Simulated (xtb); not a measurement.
dihydrogen (H₂), singlet, at the geometry of the source list; xtb with GFN2-xTB with ALPB(chcl3).

Here is a job for xtb.
```
$ xtb mol.xyz --gfn 2 --alpb chcl3 --json

# file mol.xyz
2

H      0.00000000     0.00000000     0.36858300
H      0.00000000     0.00000000    -0.36858300
```

Output, abridged:

```
   ID    Z sym.   atoms
    1    1 H      1, 2

           -------------------------------------------------
          |                Calculation Setup                |
           -------------------------------------------------

           -------------------------------------------------
          |                 G F N 2 - x T B                 |
           -------------------------------------------------

      * Solvation model:               ALPB
        Solvent                        chcl3
        Parameter file                 internal GFN2-xTB/ALPB
        Dielectric constant                4.8100E+00
        Reference state                gsolv [1 M gas/solution]
        Free energy shift                  3.8910E-03 Eh       2.4417E+00 kcal/mol
        Temperature                        2.9815E+02 K
        Density                            1.4900E+00 kg/L
        Solvent mass                       1.1938E+02 g/mol
        Interaction kernel             P16
        Born radius scaling (c1)           1.3274E+00
        Born radii integrator          GBOBC
        Born offset                        0.0000E+00 a0       0.0000E+00 AA
        H-bond correction              false
        Ion screening                  false
        Surface tension                    1.0000E-05 Eh       1.5569E+01 dyn/cm
        Grid points                               230 per atom

          ...................................................
          :                      SETUP                      :
          :.................................................:
          :  # basis functions                   2          :
          :  # atomic orbitals                   2          :
          :  # shells                            2          :
          :  # electrons                         2          :
          :  max. iterations                   250          :
          :  Hamiltonian                  GFN2-xTB          :
          :  restarted?                      false          :
          :  GBSA solvation                   true          :
          :  PC potential                    false          :
          :  electronic temp.          300.0000000     K    :
          :  accuracy                    1.0000000          :
          :  -> integral cutoff          0.2500000E+02      :
          :  -> integral neglect         0.1000000E-07      :
          :  -> SCF convergence          0.1000000E-05 Eh   :
          :  -> wf. convergence          0.1000000E-03 e    :
          :  Broyden damping             0.4000000          :
          :  net charge                          0          :
          :  unpaired electrons                  0          :
          ...................................................

 iter      E             dE          RMSdq      gap      omega  full diag
   1     -1.0208004 -0.102080E+01  0.398E+00   20.71       0.0  T
   2     -1.0208004  0.000000E+00  0.239E+00   19.64       1.0  T
   3     -1.0208004  0.000000E+00  0.143E-04   18.04     493.9  T
   4     -1.0208004  0.000000E+00  0.351E-14   18.04  100000.0  T

   *** convergence criteria satisfied after 4 iterations ***

         :::::::::::::::::::::::::::::::::::::::::::::::::::::
         ::                     SUMMARY                     ::
         :::::::::::::::::::::::::::::::::::::::::::::::::::::
         :: total energy              -0.980640929533 Eh    ::
         :: total w/o Gsasa/hb        -0.981865468878 Eh    ::
         :: gradient norm              0.032999580430 Eh/a0 ::
         :: HOMO-LUMO gap             18.035522378929 eV    ::
         ::.................................................::
         :: SCC energy                -1.020800385569 Eh    ::
         :: -> isotropic ES            0.000000000000 Eh    ::
         :: -> anisotropic ES          0.007761785528 Eh    ::
         :: -> anisotropic XC          0.008665672808 Eh    ::
         :: -> dispersion             -0.000052409292 Eh    ::
         :: -> Gsolv                   0.001224539345 Eh    ::
         ::    -> Gelec               -0.000000000000 Eh    ::
         ::    -> Gsasa               -0.002666479899 Eh    ::
         ::    -> Ghb                  0.000000000000 Eh    ::
         ::    -> Gshift               0.003891019244 Eh    ::
         :: repulsion energy           0.040159456036 Eh    ::
         :: add. restraining           0.000000000000 Eh    ::
         :: total charge              -0.000000000000 e     ::
         :::::::::::::::::::::::::::::::::::::::::::::::::::::

           -------------------------------------------------
          |                Property Printout                |
           -------------------------------------------------

    * Orbital Energies and Occupations

         #    Occupation            Energy/Eh            Energy/eV
      -------------------------------------------------------------
         1        2.0000           -0.4716175             -12.8334 (HOMO)
         2                          0.1911757               5.2022 (LUMO)
      -------------------------------------------------------------
                  HL-Gap            0.6627933 Eh           18.0355 eV
             Fermi-level           -0.1402209 Eh           -3.8156 eV

     #   Z          covCN         q      C6AA      α(0)
     1   1 H        0.908     0.000     3.062     2.737
     2   1 H        0.908    -0.000     3.062     2.737

 Mol. C6AA /au·bohr⁶  :         12.247997
 Mol. C8AA /au·bohr⁸  :        148.058075
 Mol. α(0) /au        :          5.474750

Wiberg/Mayer (AO) data.
largest (>0.10) Wiberg bond orders for each atom

 ---------------------------------------------------------------------------
     #   Z sym  total        # sym  WBO       # sym  WBO       # sym  WBO
 ---------------------------------------------------------------------------
     1   1 H    1.000 --     2 H    1.000
     2   1 H    1.000 --     1 H    1.000
 ---------------------------------------------------------------------------

Topologies differ in total number of bonds
Writing topology from bond orders to xtbtopo.mol

molecular dipole:
                 x           y           z       tot (Debye)
 q only:        0.000       0.000       0.000
   full:        0.000       0.000       0.000       0.000
molecular quadrupole (traceless):
                xx          xy          yy          xz          yz          zz
 q only:        0.000       0.000       0.000       0.000       0.000      -0.000
  q+dip:       -0.388       0.000      -0.388       0.000       0.000       0.775
   full:       -0.156       0.000      -0.156       0.000       0.000       0.312

           -------------------------------------------------
          | TOTAL ENERGY               -0.980640929533 Eh   |
          | GRADIENT NORM               0.032999580430 Eh/α |
          | HOMO-LUMO GAP              18.035522378929 eV   |
           -------------------------------------------------

normal termination of xtb
```
